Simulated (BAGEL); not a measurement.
# HF/3-21G (density fitting with qzvpp-jkfit) run of C2H4FNO (SMILES O=CNCF)

Aim: the vertical singlet–triplet gap of C2H4FNO at HF/3-21G (density fitting with qzvpp-jkfit), from 2 runs. 

The calculation is run with BAGEL 1.2.2.

3 further runs of the same task are left out: 3 set aside as unsound or not needed.

### Step 1. The structure to begin with

The species is C2H4FNO (9 atoms), meant as a singlet with charge 0. SMILES: `O=CNCF`. The coordinates come from a PBE0-D4/def2-TZVP relaxation. This is one conformer, not always the lowest.

Bond lengths: O1–C2 1.203 Å, C2–N3 1.365 Å, N3–C4 1.414 Å, C4–F5 1.384 Å, C2–H6 1.105 Å, N3–H7 1.006 Å, C4–H8 1.089 Å, C4–H9 1.091 Å. Some angles: O1–C2–N3 125.0°, C2–N3–C4 122.5°, N3–C4–F5 111.2°, O1–C2–H6 123.0°, N3–C2–H6 112.0°, C2–N3–H7 117.8°, C4–N3–H7 118.9°, N3–C4–H8 108.5°, N3–C4–H9 110.4°, F5–C4–H8 108.1°.

### Step 2. The energy at HF/3-21G (density fitting with qzvpp-jkfit)

Contents of job.json:

```json
{ "bagel": [

{
  "title": "molecule",
  "basis": "3-21g",
  "df_basis": "qzvpp-jkfit",
  "angstrom": true,
  "geometry": [
    { "atom": "O", "xyz": [      -1.594800,       0.219400,       1.164100 ] },
    { "atom": "C", "xyz": [      -0.461400,       0.619800,       1.116600 ] },
    { "atom": "N", "xyz": [       0.475600,       0.212400,       0.210900 ] },
    { "atom": "C", "xyz": [       0.166700,      -0.652700,      -0.863900 ] },
    { "atom": "F", "xyz": [      -0.120900,       0.060300,      -2.014300 ] },
    { "atom": "H", "xyz": [      -0.053000,       1.356300,       1.832700 ] },
    { "atom": "H", "xyz": [       1.372200,       0.669000,       0.225100 ] },
    { "atom": "H", "xyz": [      -0.714400,      -1.235000,      -0.596600 ] },
    { "atom": "H", "xyz": [       1.018600,      -1.295800,      -1.091700 ] }
  ]
},

{
  "title": "hf"
},

{
  "title": "print",
  "file": "orbitals.molden",
  "orbitals": true
}

]}
```

Launch:

```sh
$ BAGEL_NUM_THREADS=1 BAGEL job.json > job.out
```

Standard output:

```text
* using 1 threads per process

  ===============================================================
  ===============================================================

  *** Geometry ***

  { "atom" : "O", "xyz" : [     -3.013735,      0.414606,      2.199830 ] },
  { "atom" : "C", "xyz" : [     -0.871920,      1.171252,      2.110068 ] },
  { "atom" : "N", "xyz" : [      0.898754,      0.401378,      0.398543 ] },
  { "atom" : "C", "xyz" : [      0.315017,     -1.233424,     -1.632534 ] },
  { "atom" : "F", "xyz" : [     -0.228468,      0.113950,     -3.806475 ] },
  { "atom" : "H", "xyz" : [     -0.100155,      2.563036,      3.463301 ] },
  { "atom" : "H", "xyz" : [      2.593082,      1.264227,      0.425377 ] },
  { "atom" : "H", "xyz" : [     -1.350020,     -2.333812,     -1.127411 ] },
  { "atom" : "H", "xyz" : [      1.924875,     -2.448707,     -2.063014 ] },

  Number of auxiliary basis functions:      453

  Since a DF basis is specified, we compute 2- and 3-index integrals:
    o Being stored without compression. Storage requirement is 0.010 GB

  Number of basis functions:       53
  Number of electrons      :       40

    * METHOD: MOLECULE                             0.13

  *** RHF ***

  === Nuclear Repulsion ===
   176.9838265166

      * DIIS with orbital gradients will be used.

  === RHF iteration (3-21g) ===
      0       -304.91936155          0.02917796           0.03
      1       -305.03874449          0.02071170           0.03
      2       -305.11779455          0.00271122           0.03
      3       -305.11989029          0.00133075           0.03
      4       -305.12038061          0.00027952           0.03
      5       -305.12046331          0.00010011           0.03
      6       -305.12047024          0.00003902           0.03
      7       -305.12047099          0.00001169           0.03
      8       -305.12047106          0.00000513           0.03
      9       -305.12047107          0.00000123           0.03
     10       -305.12047107          0.00000045           0.03
     11       -305.12047107          0.00000022           0.03
     12       -305.12047107          0.00000010           0.03
     13       -305.12047107          0.00000005           0.03
     14       -305.12047107          0.00000003           0.03
     15       -305.12047107          0.00000001           0.03
     16       -305.12047107          0.00000000           0.03
    * SCF iteration converged.

    * Permanent dipole moment:
           (   -1.564849,     0.034839,    -0.406270) a.u.

    * METHOD: HF                                   0.58

    * METHOD: PRINT                                0.01

  ===============================================================
```

Wall time 0.89 s (1 thread of Arm Neoverse V2, shared host).

### Step 3. The triplet

Contents of job.json:

```json
{ "bagel" : [

{
  "title" : "molecule",
  "basis" : "3-21g",
  "df_basis" : "qzvpp-jkfit",
  "angstrom" : true,
  "geometry" : [
    { "atom" : "O", "xyz" : [      -1.594800,       0.219400,       1.164100 ] },
    { "atom" : "C", "xyz" : [      -0.461400,       0.619800,       1.116600 ] },
    { "atom" : "N", "xyz" : [       0.475600,       0.212400,       0.210900 ] },
    { "atom" : "C", "xyz" : [       0.166700,      -0.652700,      -0.863900 ] },
    { "atom" : "F", "xyz" : [      -0.120900,       0.060300,      -2.014300 ] },
    { "atom" : "H", "xyz" : [      -0.053000,       1.356300,       1.832700 ] },
    { "atom" : "H", "xyz" : [       1.372200,       0.669000,       0.225100 ] },
    { "atom" : "H", "xyz" : [      -0.714400,      -1.235000,      -0.596600 ] },
    { "atom" : "H", "xyz" : [       1.018600,      -1.295800,      -1.091700 ] }
  ]
},

{
  "title" : "uhf",
  "nopen" : 2
},

{
  "title" : "print",
  "file" : "orbitals.molden",
  "orbitals" : true
}

]}
```

Launch:

```sh
$ BAGEL_NUM_THREADS=1 BAGEL job.json > job.out
```

Standard output:

```text
* using 1 threads per process

  ===============================================================
  ===============================================================

  *** Geometry ***

  { "atom" : "O", "xyz" : [     -3.013735,      0.414606,      2.199830 ] },
  { "atom" : "C", "xyz" : [     -0.871920,      1.171252,      2.110068 ] },
  { "atom" : "N", "xyz" : [      0.898754,      0.401378,      0.398543 ] },
  { "atom" : "C", "xyz" : [      0.315017,     -1.233424,     -1.632534 ] },
  { "atom" : "F", "xyz" : [     -0.228468,      0.113950,     -3.806475 ] },
  { "atom" : "H", "xyz" : [     -0.100155,      2.563036,      3.463301 ] },
  { "atom" : "H", "xyz" : [      2.593082,      1.264227,      0.425377 ] },
  { "atom" : "H", "xyz" : [     -1.350020,     -2.333812,     -1.127411 ] },
  { "atom" : "H", "xyz" : [      1.924875,     -2.448707,     -2.063014 ] },

  Number of auxiliary basis functions:      453

  Since a DF basis is specified, we compute 2- and 3-index integrals:
    o Being stored without compression. Storage requirement is 0.010 GB

  Number of basis functions:       53
  Number of electrons      :       40

    * METHOD: MOLECULE                             0.13

  *** Open-shell HF ***

  === Nuclear Repulsion ===
   176.9838265166

      * DIIS with orbital gradients will be used.

  === UHF iteration (3-21g) ===
      0       -304.66652692          0.05311571           0.05
      1       -304.83874585          0.03881420           0.05
      2       -304.90864871          0.02387794           0.05
      3       -304.94873260          0.00553375           0.05
      4       -304.95761074          0.00318552           0.05
      5       -304.96291496          0.00148108           0.05
      6       -304.96415986          0.00106662           0.05
      7       -304.96487182          0.00081304           0.05
      8       -304.96527773          0.00076670           0.05
      9       -304.96583920          0.00070718           0.05
     10       -304.96692737          0.00057828           0.05
     11       -304.96806295          0.00039505           0.05
     12       -304.96820653          0.00028984           0.05
     13       -304.96843031          0.00015279           0.05
     14       -304.96846964          0.00008650           0.05
     15       -304.96847333          0.00004461           0.05
     16       -304.96847705          0.00002539           0.05
     17       -304.96847818          0.00001070           0.05
     18       -304.96847833          0.00000728           0.05
     19       -304.96847841          0.00000520           0.05
     20       -304.96847846          0.00000389           0.05
     21       -304.96847849          0.00000268           0.05
     22       -304.96847850          0.00000205           0.05
     23       -304.96847850          0.00000153           0.05
     24       -304.96847851          0.00000081           0.05
     25       -304.96847851          0.00000048           0.05
     26       -304.96847851          0.00000030           0.05
     27       -304.96847851          0.00000018           0.05
     28       -304.96847851          0.00000014           0.05
     29       -304.96847851          0.00000011           0.05
     30       -304.96847851          0.00000009           0.05
     31       -304.96847851          0.00000007           0.05
     32       -304.96847851          0.00000006           0.05
     33       -304.96847851          0.00000004           0.05
     34       -304.96847851          0.00000002           0.05
     35       -304.96847851          0.00000001           0.05
     36       -304.96847851          0.00000001           0.05
    * SCF iteration converged.

    * S^2 (UHF) is 2.0097

    * Permanent dipole moment:
           (   -0.902925,     0.143349,    -0.611688) a.u.

    * METHOD: UHF                                  2.01

    * METHOD: PRINT                                0.01

  ===============================================================
```

Run time: 2.3 s. Hardware: 1 thread of Arm Neoverse V2, shared host.

### Step 4. Summary of results

At HF/3-21G (density fitting with qzvpp-jkfit):

```
                                        quantity          value
                           singlet: total energy  -305.12047 Eh
                          singlet: dipole moment         4.11 D
                            singlet: HOMO energy      -11.37 eV
                            singlet: LUMO energy        5.15 eV
                          singlet: HOMO–LUMO gap       16.53 eV
                           triplet: total energy  -304.96848 Eh
                          triplet: dipole moment         2.80 D
                                   triplet: ⟨S²⟩          2.010
vertical energy of the triplet above the singlet       4.136 eV
```

At this shape the triplet lies 4.14 eV (95 kcal/mol) above the singlet.
